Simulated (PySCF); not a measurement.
Gas-phase reaction: 2 AlHCl2 + C4H6 (cyclic) = 2 AlCl2 + C4H8 (cis-2-butene)

Energies from PySCF, thermal terms from the rigid-rotor harmonic-oscillator model, ideal gas at 1 bar. † marks an energy on the PBE0/def2-TZVP geometry and frequencies. CCSD(T) freezes the core. Open shells (unrestricted): AlCl2 (multiplicity 2); the rest are closed-shell singlets. AlHCl2: computed as isolated molecules; such fragments, hydroxides, amides, oligomers or adducts are transient or little studied in the gas. CCSD(T) isn't extrapolated to the basis-set limit.

LDA/def2-TZVP† gives ΔH°(298 K) = 89 kJ.

Task: What do ωB97M-V/def2-TZVP†, PBE/def2-TZVP†, CCSD(T)/def2-SVP† give?

Result: ωB97M-V/def2-TZVP†: 115 kJ; PBE/def2-TZVP†: 71 kJ; CCSD(T)/def2-SVP†: 107 kJ. For scale, ΔH°(298 K) is 89 kJ at this level, 115 kJ at ωB97M-V/def2-TZVP†, and runs from 28 to 248 kJ over the 19 levels computed.
